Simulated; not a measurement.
Input for the program: R-CCSD(T)/aug-cc-pV(D+d)Z on C2H6O (SMILES COC) with ghost functions, monomers drawn apart or pushed together. Files ending in .json are basis or fitting sets from the Basis Set Exchange.

Input:
```yaml
crystal:
  periodic: [false, false, false]
  atoms:
    - {symbol: C, position_ang: [0.09950168, -1.45365280, 4.65671522]}
    - {symbol: O, position_ang: [1.04866297, -0.47208988, 4.30278881]}
    - {symbol: C, position_ang: [0.80376276, 0.76650645, 4.93170979]}
    - {symbol: H, position_ang: [-0.91474054, -1.15114560, 4.36662614]}
    - {symbol: H, position_ang: [0.11152074, -1.64888948, 5.73714112]}
    - {symbol: H, position_ang: [0.36230172, -2.36710074, 4.12567859]}
    - {symbol: H, position_ang: [-0.17907027, 1.16791534, 4.65376714]}
    - {symbol: H, position_ang: [1.57590685, 1.45856336, 4.59959100]}
    - {symbol: H, position_ang: [0.84841566, 0.67448365, 6.02492419]}
basis:
  gaussian:
    orbitals: aug-cc-pV_D+d_Z.json
    ghost_atoms:
      - {symbol: Cl, position_ang: [-0.42479100, 0.48822500, 0.35487020]}
      - {symbol: H, position_ang: [-1.11214659, 0.83490298, -0.67175917]}
magnetization: {spin_polarized: false}
correlation: {method: ccsd_t, electrons: outside_noble_gas}
scf: {lower_state_search: off}
```

Program output:

```
WARN dft: RAYON_NUM_THREADS=1 ignored (pool sized by the plan → 1); use --threads N
Functional definition: HF
these checks for a lower state are left out or cut short: stability, starts, cluster_reference, orbital_swaps, neighbouring_geometries, increment
integrals: 0.50 GiB planned
1465 factors; integrals over basis functions are off by at most 7.3e-4 eV
mean field: 0.39 GiB planned
mean field evaluation 1: about -4190.7646 eV, gradient 2.9e1 eV
mean field evaluation 2: about -4190.7651 eV, gradient 2.9e1 eV
mean field evaluation 4: about -4192.8781 eV, gradient 3.9e0 eV
mean field evaluation 8: about -4192.9156 eV, gradient 9.1e-5 eV
mean field -4192.91563347 eV, -154.0868074698 hartree, gradient 8.2e-7 eV, S^2 0.000000; 0 other end points of the search recorded, 0 dependent functions left out
3 core orbitals not correlated
reference -4192.91563347 eV, -154.0868074698 hartree; 10, 10 occupied and 151, 151 virtual orbitals, 1465 factors
second order -13.72429529 eV of doubles, -0.00000000 eV of singles
coupled cluster: 1.52 GiB planned
cycle   1  -14.29269528 eV  change   -5.7e-1 eV  update   8.2e-2
cycle   2  -14.65734415 eV  change   -3.6e-1 eV  update   2.4e-2
cycle   3  -14.74663302 eV  change   -8.9e-2 eV  update   1.2e-2
cycle   4  -14.74515565 eV  change    1.5e-3 eV  update   2.4e-3
cycle   5  -14.74483429 eV  change    3.2e-4 eV  update   1.1e-3
cycle   6  -14.74524446 eV  change   -4.1e-4 eV  update   3.2e-4
cycle   7  -14.74518255 eV  change    6.2e-5 eV  update   1.2e-4
cycle   8  -14.74514344 eV  change    3.9e-5 eV  update   3.9e-5
cycle   9  -14.74514410 eV  change   -6.6e-7 eV  update   1.4e-5
perturbative correction -0.43910288 eV, -0.0161367331 hartree
Total energy: -4208.09988045 eV, -154.6448182541 hartree
Checks for a lower state left out: stability, starts, cluster_reference, orbital_swaps, neighbouring_geometries, increment
```

The calculation finished and met its thresholds.

Cost: roughly 40 core-seconds.
